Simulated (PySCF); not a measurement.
# C5H9N: a tour of settings

Which settings matter for C5H9N (`C/C=C/N=C/C`), and how do bad ones show?

The runs use PySCF 2.14.0, with density-fitted response routines of our own; the level of theory stands in each step. All values are computed, except where a source is named. Atoms count from 0, in the outputs and in this text.

### Step 1. The molecule as given

15 atoms, charge 0, multiplicity 1; geometry from: GFN2-xTB.

Bonds of the start (Å): C0–C1 1.49, C1–C2 1.33, C2–N3 1.38, N3–C4 1.26, C4–C5 1.48, C0–H6 1.09, C0–H7 1.09, C0–H8 1.09, C1–H9 1.08, C2–H10 1.09, C4–H11 1.10, C5–H12 1.09, C5–H13 1.09, C5–H14 1.09.

### Step 2. J couplings: X3LYP/6-31G*

What the job is given:

```
{"job": {"kind": "j", "xc": "X3LYP", "basis": "6-31G*"}, "charge": 0, "multiplicity": 1}
C      3.027888    -0.005545     0.190558
C      1.672696     0.062645    -0.418686
C      0.532598    -0.028994     0.262121
N     -0.679569     0.045702    -0.387441
C     -1.759421    -0.042658     0.262175
C     -3.076900     0.034421    -0.417691
H      3.582314     0.908729    -0.021367
H      2.966595    -0.138815     1.268060
H      3.591892    -0.834952    -0.236332
H      1.623217     0.195994    -1.489949
H      0.532730    -0.165254     1.348101
H     -1.783946    -0.181076     1.355898
H     -2.936731     0.169737    -1.485975
H     -3.643250    -0.878574    -0.235263
H     -3.654527     0.866628    -0.016122
```

Method: X3LYP/6-31G* indirect spin-spin coupling, non-relativistic, gas phase.

Run with:

```bash
> OMP_NUM_THREADS=1 python probes_run.py task.json out
```

The driver reads the jobs from task.json and runs them one after another.

The log of the run:

```text
coarse grid: 12072 points
cycle   1  E = -250.5199545118  dE =  6.638e-01  |g| = 4.818e-01  |ddm| = 3.582e+00
cycle   2  E = -250.4690911918  dE =  5.086e-02  |g| = 6.673e-01  |ddm| = 1.307e+00
cycle   3  E = -250.5783180172  dE = -1.092e-01  |g| = 1.569e-01  |ddm| = 8.304e-01
cycle   4  E = -250.5843216086  dE = -6.004e-03  |g| = 2.745e-02  |ddm| = 1.550e-01
cycle   5  E = -250.5844984129  dE = -1.768e-04  |g| = 6.242e-03  |ddm| = 2.885e-02
cycle   6  E = -250.5845066372  dE = -8.224e-06  |g| = 2.468e-03  |ddm| = 7.827e-03
final grid: 115384 points
cycle   7  E = -250.5370185550  dE = -1.608e-05  |g| = 7.089e-03  |ddm| = 2.093e-02
cycle   8  E = -250.5370088939  dE =  9.661e-06  |g| = 9.474e-03  |ddm| = 1.469e-02
cycle   9  E = -250.5370310910  dE = -2.220e-05  |g| = 1.668e-03  |ddm| = 8.637e-03
cycle  10  E = -250.5370318022  dE = -7.112e-07  |g| = 1.480e-04  |ddm| = 1.727e-03
cycle  11  E = -250.5370318060  dE = -3.793e-09  |g| = 8.208e-05  |ddm| = 1.932e-04
cycle  12  E = -250.5370318074  dE = -1.403e-09  |g| = 2.000e-05  |ddm| = 7.867e-05
cycle  13  E = -250.5370318075  dE = -6.651e-11  |g| = 1.132e-05  |ddm| = 2.708e-05
converged SCF energy = -250.5370318075

Indirect spin-spin couplings (Hz)
  i      j    bonds     total        FC       PSO       DSO        SD
  0 C    1 C    1     57.135    58.063    -1.102     0.174         -
  0 C    2 C    2      1.676     1.911    -0.200    -0.035         -
  0 C    3 N    3     -3.025    -3.073     0.032     0.027    -0.011
  0 C    4 C    4     -1.005    -1.049     0.104    -0.060         -
  0 C    5 C    5      0.360     0.366     0.037    -0.043         -
  0 C    6 H    1    143.275   141.566     1.070     0.639         -
  0 C    7 H    1    143.022   141.366     0.992     0.664         -
  0 C    8 H    1    143.274   141.566     1.069     0.639         -
  0 C    9 H    2      3.701     3.936     0.109    -0.344         -
  0 C   10 H    3      4.475     4.554    -0.062    -0.017         -
  0 C   11 H    5      0.496     0.532     0.108    -0.145         -
  0 C   13 H    6     -0.955    -0.901     0.101    -0.155         -
  0 C   14 H    6     -0.955    -0.901     0.101    -0.155         -
  1 C    2 C    1    104.905   112.541    -7.841     0.205         -
  1 C    3 N    2     -4.792    -5.652     0.074     0.006     0.780
  1 C    4 C    3     13.931    13.351     0.684    -0.104         -
  1 C    5 C    4     -1.584    -1.593     0.066    -0.057         -
  1 C    6 H    2    -10.175   -10.054     0.055    -0.176         -
  1 C    7 H    2     -4.242    -3.872    -0.161    -0.208         -
  1 C    8 H    2    -10.181   -10.060     0.056    -0.176         -
  1 C    9 H    1    164.737   163.850    -0.027     0.914         -
  1 C   10 H    2      4.351     5.856    -1.093    -0.412         -
  1 C   11 H    4     -2.812    -2.847     0.337    -0.302         -
  1 C   13 H    5      3.954     4.045     0.126    -0.216         -
  1 C   14 H    5      3.955     4.046     0.126    -0.216         -
  2 C    3 N    1    -10.659   -11.826     1.921    -0.101    -0.653
  2 C    4 C    2     -5.735    -5.595    -0.085    -0.056         -
  2 C    5 C    3      9.369     9.386     0.068    -0.085         -
  2 C    6 H    3      9.773     9.980     0.134    -0.340         -
  2 C    7 H    3      5.682     5.933    -0.348     0.097         -
  2 C    8 H    3      9.777     9.984     0.133    -0.339         -
  2 C    9 H    2     -4.448    -2.841    -1.238    -0.368         -
  2 C   10 H    1    158.898   157.812    -0.014     1.100         -
  2 C   11 H    3     11.923    12.135    -0.280     0.068         -
  2 C   12 H    4     -0.581    -0.482     0.175    -0.275         -
  2 C   13 H    4     -3.555    -3.434     0.160    -0.281         -
  2 C   14 H    4     -3.556    -3.435     0.160    -0.281         -
  3 N    4 C    1    -18.184   -22.686     6.402    -0.077    -1.823
  3 N    5 C    2     -8.556    -8.855     0.320     0.016    -0.037
  3 N    6 H    4      1.414     1.350    -0.014     0.095    -0.017
  3 N    7 H    4      0.332     0.283    -0.013     0.093    -0.031
  3 N    8 H    4      1.418     1.354    -0.014     0.095    -0.017
  3 N    9 H    3     -3.325    -3.428     0.206    -0.062    -0.041
  3 N   10 H    2      1.253     0.729     0.372     0.135     0.017
  3 N   11 H    2      4.085     2.629     1.211     0.218     0.027
  3 N   12 H    3     -2.207    -2.477     0.291    -0.051     0.029
  3 N   13 H    3     -4.078    -4.339     0.081     0.155     0.025
  3 N   14 H    3     -4.077    -4.339     0.081     0.155     0.025
  4 C    5 C    1     64.038    65.153    -1.307     0.192         -
  4 C    6 H    5      4.097     4.194     0.132    -0.228         -
  4 C    8 H    5      4.110     4.207     0.132    -0.228         -
  4 C    9 H    4     -2.793    -2.815     0.364    -0.342         -
  4 C   10 H    3      7.942     8.287    -0.377     0.031         -
  4 C   11 H    1    157.607   156.979    -0.395     1.023         -
  4 C   12 H    2     -5.911    -5.552    -0.187    -0.171         -
  4 C   13 H    2     -8.821    -8.670    -0.023    -0.128         -
  4 C   14 H    2     -8.827    -8.676    -0.023    -0.128         -
  5 C    6 H    6     -0.962    -0.909     0.101    -0.154         -
  5 C    8 H    6     -0.966    -0.913     0.101    -0.154         -
  5 C    9 H    5      0.524     0.560     0.101    -0.137         -
  5 C   10 H    4     -0.461    -0.388     0.203    -0.276         -
  5 C   11 H    2     13.403    13.685     0.029    -0.311         -
  5 C   12 H    1    149.018   147.517     0.827     0.673         -
  5 C   13 H    1    141.544   139.795     1.092     0.657         -
  5 C   14 H    1    141.523   139.773     1.092     0.657         -
  6 H    7 H    2    -15.037   -13.861     1.518    -2.694         -
  6 H    8 H    2    -21.635   -20.581     1.578    -2.632         -
  6 H    9 H    3      4.421     4.849     0.332    -0.760         -
  6 H   10 H    4     -3.366    -2.826     0.595    -1.135         -
  6 H   11 H    6     -2.035    -1.740     0.403    -0.698         -
  6 H   13 H    7      2.623     2.881     0.387    -0.646         -
  6 H   14 H    7      2.382     2.591     0.299    -0.508         -
  7 H    8 H    2    -15.051   -13.876     1.518    -2.693         -
  7 H    9 H    3     11.391    12.685     1.656    -2.950         -
  7 H   10 H    4      0.224    -0.306    -1.074     1.604         -
  7 H   12 H    7     -0.224    -0.002     0.365    -0.587         -
  8 H    9 H    3      4.396     4.826     0.335    -0.765         -
  8 H   10 H    4     -3.374    -2.835     0.593    -1.131         -
  8 H   11 H    6     -2.040    -1.745     0.402    -0.697         -
  8 H   13 H    7      2.390     2.599     0.299    -0.507         -
  8 H   14 H    7      2.632     2.890     0.387    -0.646         -
  9 H   10 H    3     11.177    12.886     1.464    -3.173         -
  9 H   11 H    5      0.560     1.101     0.833    -1.374         -
  9 H   13 H    6     -2.023    -1.744     0.404    -0.683         -
  9 H   14 H    6     -2.025    -1.745     0.405    -0.684         -
 10 H   11 H    4      0.288    -0.309    -1.186     1.783         -
 10 H   12 H    5     -0.411     0.103     0.779    -1.293         -
 10 H   13 H    5      0.516     0.852     0.482    -0.817         -
 10 H   14 H    5      0.519     0.854     0.482    -0.817         -
 11 H   12 H    3      8.530     9.816     1.637    -2.924         -
 11 H   13 H    3      2.619     3.017     0.270    -0.667         -
 11 H   14 H    3      2.611     3.010     0.271    -0.670         -
 12 H   13 H    2    -15.052   -13.843     1.529    -2.738         -
 12 H   14 H    2    -15.070   -13.861     1.528    -2.737         -
 13 H   14 H    2    -21.768   -20.716     1.579    -2.632         -
```

Run time: 34 s. Hardware: 1 thread, shared host.

This basis has no tight s functions, so the Fermi-contact terms are rough.

Couplings of 1 Hz or more, nine at most for each number of bonds, with means over like pairs (isotopes 13C, 1H, 15N):

```csv
pair,bonds,J (Hz),Fermi contact (Hz),dihedral (°)
C1–H9,1,164.7,163.8,–
C2–H10,1,158.9,157.8,–
C4–H11,1,157.6,157.0,–
C5–H12,1,144.0,142.4,–
C0–H6,1,143.2,141.5,–
C1–C2,1,104.9,112.5,–
C4–C5,1,64.0,65.2,–
C0–C1,1,57.1,58.1,–
N3–C4,1,-18.2,-22.7,–
H12–H13,2,-17.3,-16.1,–
H6–H7,2,-17.2,-16.1,–
C5–H11,2,13.4,13.7,–
N3–C5,2,-8.6,-8.9,–
C1–H6,2,-8.2,-8.0,–
C4–H12,2,-7.9,-7.6,–
C2–C4,2,-5.7,-5.6,–
C1–N3,2,-4.8,-5.7,–
C2–H9,2,-4.4,-2.8,–
C1–C4,3,13.9,13.4,180
C2–H11,3,11.9,12.1,0
H9–H10,3,11.2,12.9,180
C2–C5,3,9.4,9.4,-180
C2–H6,3,8.4,8.6,–
C4–H10,3,7.9,8.3,0
H6–H9,3,6.7,7.5,–
H11–H12,3,4.6,5.3,–
C0–H10,3,4.5,4.6,0
C1–H11,4,-2.8,-2.8,–
C4–H9,4,-2.8,-2.8,–
C2–H12,4,-2.6,-2.5,–
H6–H10,4,-2.2,-2.0,–
C1–C5,4,-1.6,-1.6,–
N3–H6,4,1.1,1.0,–
C0–C4,4,-1.0,-1.0,–
```

The spin-dipole term was solved for some atoms only; pairs without it lack that part.

Quadrupole couplings from the field gradients of the same density:

```csv
atom,isotope,eQq/h (MHz),η
N3,14N,-4.740,0.37
```

### Step 3. NMR shieldings: PBE0/IGLO-II

Same as in step 2 but for these lines:

```diff
@@ -1,2 +1,2 @@
-{"job": {"kind": "j", "xc": "X3LYP", "basis": "6-31G*"}, "charge": 0, "multiplicity": 1}
+{"job": {"kind": "nmr", "xc": "PBE0", "basis": "IGLO-II", "pop": true, "scf": {"diis": false, "max_cycle": 92}}, "charge": 0, "multiplicity": 1}
 C      3.027888    -0.005545     0.190558
```

Method: GIAO PBE0/IGLO-II NMR shielding, non-relativistic, gas phase.

The log of the run:

```text
final grid: 115384 points
cycle   1  E = -250.3742806266  dE =  6.747e-01  |g| = 4.317e-01  |ddm| = 2.924e+00
cycle   2  E = -250.3377944654  dE =  3.649e-02  |g| = 5.896e-01  |ddm| = 9.768e-01
cycle   3  E = -250.2089979451  dE =  1.288e-01  |g| = 9.666e-01  |ddm| = 1.203e+00
cycle   4  E = -249.6957568159  dE =  5.132e-01  |g| = 1.726e+00  |ddm| = 2.556e+00
cycle   5  E = -248.8638955081  dE =  8.319e-01  |g| = 2.655e+00  |ddm| = 3.447e+00
cycle   6  E = -244.5271021715  dE =  4.337e+00  |g| = 4.310e+00  |ddm| = 8.674e+00
cycle   7  E = -218.9071580982  dE =  2.562e+01  |g| = 8.370e+00  |ddm| = 2.809e+01
cycle   8  E = -112.2718988196  dE =  1.066e+02  |g| = 1.682e+01  |ddm| = 3.851e+01
cycle   9  E = -88.7309385933  dE =  2.354e+01  |g| = 1.792e+01  |ddm| = 3.259e+01
cycle  10  E = 35.7685385782  dE =  1.245e+02  |g| = 2.735e+01  |ddm| = 2.499e+01
[... 72 cycles left out ...]
cycle  83  E = 57.4428192671  dE =  4.869e+01  |g| = 2.886e+01  |ddm| = 1.996e+01
cycle  84  E = 8.7543649861  dE = -4.869e+01  |g| = 2.621e+01  |ddm| = 1.996e+01
cycle  85  E = 57.4428192671  dE =  4.869e+01  |g| = 2.886e+01  |ddm| = 1.996e+01
cycle  86  E = 8.7543649861  dE = -4.869e+01  |g| = 2.621e+01  |ddm| = 1.996e+01
cycle  87  E = 57.4428192671  dE =  4.869e+01  |g| = 2.886e+01  |ddm| = 1.996e+01
cycle  88  E = 8.7543649861  dE = -4.869e+01  |g| = 2.621e+01  |ddm| = 1.996e+01
cycle  89  E = 57.4428192671  dE =  4.869e+01  |g| = 2.886e+01  |ddm| = 1.996e+01
cycle  90  E = 8.7543649861  dE = -4.869e+01  |g| = 2.621e+01  |ddm| = 1.996e+01
cycle  91  E = 57.4428192671  dE =  4.869e+01  |g| = 2.886e+01  |ddm| = 1.996e+01
cycle  92  E = 8.7543649861  dE = -4.869e+01  |g| = 2.621e+01  |ddm| = 1.996e+01
SCF not converged, last energy = 8.7543649861
```

Run time: 3 min. Hardware: 1 thread, shared host.

Diagnosis: The SCF swings between two densities 48.69 Eh apart: plain iteration without DIIS overshoots. Cure: turn DIIS on. Numbers printed on the way are no properties of the molecule.

### Step 4. TDDFT and polarisability: HCTH407/def2-SVPD

Same as in step 3 but for these lines:

```diff
@@ -1,2 +1,2 @@
-{"job": {"kind": "nmr", "xc": "PBE0", "basis": "IGLO-II", "pop": true, "scf": {"diis": false, "max_cycle": 92}}, "charge": 0, "multiplicity": 1}
+{"job": {"kind": "uv", "xc": "HCTH407", "basis": "def2-SVPD", "nstates": 3, "ntriplets": 5, "tda": true}, "charge": 0, "multiplicity": 1}
 C      3.027888    -0.005545     0.190558
```

Method: TDA HCTH407/def2-SVPD, vertical, gas phase, core orbitals frozen in the response.

The log of the run:

```text
coarse grid: 12072 points
cycle   1  E = -250.3785841904  dE =  4.364e-01  |g| = 5.544e-01  |ddm| = 6.223e+00
cycle   2  E = -250.1849261339  dE =  1.937e-01  |g| = 1.004e+00  |ddm| = 3.830e+00
cycle   3  E = -250.4448449952  dE = -2.599e-01  |g| = 3.037e-01  |ddm| = 2.622e+00
cycle   4  E = -250.4693485717  dE = -2.450e-02  |g| = 3.572e-02  |ddm| = 4.411e-01
cycle   5  E = -250.4696024897  dE = -2.539e-04  |g| = 1.839e-02  |ddm| = 1.242e-01
cycle   6  E = -250.4696670136  dE = -6.452e-05  |g| = 9.738e-03  |ddm| = 5.030e-02
cycle   7  E = -250.4696928515  dE = -2.584e-05  |g| = 2.473e-03  |ddm| = 3.490e-02
cycle   8  E = -250.4696944192  dE = -1.568e-06  |g| = 4.741e-04  |ddm| = 6.018e-03
final grid: 115384 points
cycle   9  E = -250.5004304490  dE = -7.913e-05  |g| = 5.341e-03  |ddm| = 2.852e-01
cycle  10  E = -250.5004215806  dE =  8.868e-06  |g| = 7.908e-03  |ddm| = 2.208e-02
cycle  11  E = -250.5004378638  dE = -1.628e-05  |g| = 1.883e-03  |ddm| = 1.369e-02
cycle  12  E = -250.5004388404  dE = -9.767e-07  |g| = 3.317e-04  |ddm| = 3.031e-03
cycle  13  E = -250.5004388697  dE = -2.928e-08  |g| = 7.084e-05  |ddm| = 6.691e-04
cycle  14  E = -250.5004388709  dE = -1.140e-09  |g| = 2.841e-05  |ddm| = 1.827e-04
cycle  15  E = -250.5004388710  dE = -1.617e-10  |g| = 1.602e-05  |ddm| = 8.831e-05
converged SCF energy = -250.5004388710

Static polarisability (au): isotropic 82.474, principal 50.081 66.262 131.079

Singlet excitations
state   eV       nm        f      main configurations
  1   4.3248    286.7   0.00064   H-1->L 0.99
  2   5.6335    220.1   0.66078   H->L 0.74, H->L+3 0.14
  3   5.9056    209.9   0.00082   H->L+1 1.00

Triplet excitations (Tamm-Dancoff, eV): 3.2476 3.9498 5.4001 5.9592 6.0479
```

Wall time 71 s (1 thread, shared host).

The orbitals next to the gap, with their largest atomic shares:

```csv
orbital,eV,atoms
HOMO−3,-8.85,"N3 36 %, C2 17 %, C4 14 %"
HOMO−2,-8.82,"C1 25 %, C0 20 %, H9 15 %"
HOMO−1,-5.98,"N3 60 %, C4 12 %, C2 10 %"
HOMO,-5.82,"C1 28 %, C2 24 %, C4 14 %"
LUMO,-1.81,"C4 30 %, C1 20 %, N3 20 %"
LUMO+1,0.08,"C0 16 %, C4 13 %, C5 11 %"
LUMO+2,0.19,"C0 19 %, C5 18 %, H14 8 %"
```

With each of the 3 states as a Gaussian band of 0.4 eV half-width at 1/e, the curve within the window shown has maxima at 220 nm (ε 27,000) L/(mol cm). Beyond the last state computed it falls off for lack of states. The curve at chosen wavelengths:

(nm, ε (L/mol/cm)): (200, 3478), (205, 8885), (211, 18234), (216, 24766), (221, 26720), (227, 22500), (232, 16131), (237, 9966), (243, 4719), (248, 2241), (253, 970), (259, 323), (264, 126), (269, 55), (274, 33), (280, 27), (285, 27), (290, 26), (296, 23), (301, 20), (306, 16), (312, 12), (317, 9), (322, 6), (328, 4), (333, 3)

Ground-state properties from the same run:

```csv
property,computed
dipole moment (D),1.09
polarisability (Å³),12.22
HOMO–LUMO gap (eV),4.01
−ε(HOMO) (eV),5.82
```

### Step 5. Ultraviolet spectrum: BP86/def2-SVPD

Same as in step 4 but for these lines:

```diff
@@ -1,2 +1,2 @@
-{"job": {"kind": "uv", "xc": "HCTH407", "basis": "def2-SVPD", "nstates": 3, "ntriplets": 5, "tda": true}, "charge": 0, "multiplicity": 1}
+{"job": {"kind": "uv", "xc": "BP86", "basis": "def2-SVPD", "nstates": 12, "ntriplets": 0, "tda": false, "grid": 3, "scf": {"conv": 1e-08}}, "charge": 0, "multiplicity": 1}
 C      3.027888    -0.005545     0.190558
```

Level: TDDFT BP86/def2-SVPD, vertical, gas phase, core orbitals frozen in the response.

The log of the run:

```text
final grid: 172768 points
cycle   1  E = -250.4048632180  dE =  4.729e-01  |g| = 5.557e-01  |ddm| = 6.942e+00
cycle   2  E = -250.2254663752  dE =  1.794e-01  |g| = 9.823e-01  |ddm| = 2.977e+00
cycle   3  E = -250.4674338675  dE = -2.420e-01  |g| = 3.107e-01  |ddm| = 1.986e+00
cycle   4  E = -250.4932381057  dE = -2.580e-02  |g| = 3.791e-02  |ddm| = 4.494e-01
cycle   5  E = -250.4935477208  dE = -3.096e-04  |g| = 1.679e-02  |ddm| = 1.089e-01
cycle   6  E = -250.4935933023  dE = -4.558e-05  |g| = 9.993e-03  |ddm| = 4.426e-02
cycle   7  E = -250.4936202760  dE = -2.697e-05  |g| = 2.093e-03  |ddm| = 2.232e-02
cycle   8  E = -250.4936213569  dE = -1.081e-06  |g| = 4.189e-04  |ddm| = 3.937e-03
cycle   9  E = -250.4936213819  dE = -2.496e-08  |g| = 1.446e-04  |ddm| = 8.439e-04
cycle  10  E = -250.4936213869  dE = -4.961e-09  |g| = 3.723e-05  |ddm| = 3.045e-04
converged SCF energy = -250.4936213869

Static polarisability (au): isotropic 83.359, principal 51.403 66.610 132.064

Singlet excitations
state   eV       nm        f      main configurations
  1   4.2414    292.3   0.00030   H-1->L 0.99
  2   5.2985    234.0   0.60095   H->L 0.89
  3   6.3231    196.1   0.00095   H->L+2 0.99
  4   6.4284    192.9   0.00084   H->L+3 0.98
  5   6.4440    192.4   0.00003   H-1->L+1 0.95
  6   6.4983    190.8   0.01503   H-1->L+2 0.76, H-1->L+3 0.14, H->L+1 0.09
  7   6.6055    187.7   0.10876   H-1->L+3 0.84, H-1->L+2 0.12
  8   6.6717    185.8   0.16913   H->L+1 0.61, H-3->L 0.18, H-1->L+2 0.11
  9   6.7110    184.7   0.00041   H->L+4 0.99
 10   6.8602    180.7   0.14018   H-1->L+4 0.97
 11   7.0072    176.9   0.00023   H-2->L 0.99
 12   7.3815    168.0   0.00194   H->L+5 0.99
```

It took 90 s on 1 thread, shared host.

Key values: HOMO -5.74 eV, LUMO -1.76 eV; lowest singlet 4.24 eV.

(Part 1 of 2 ends here.)
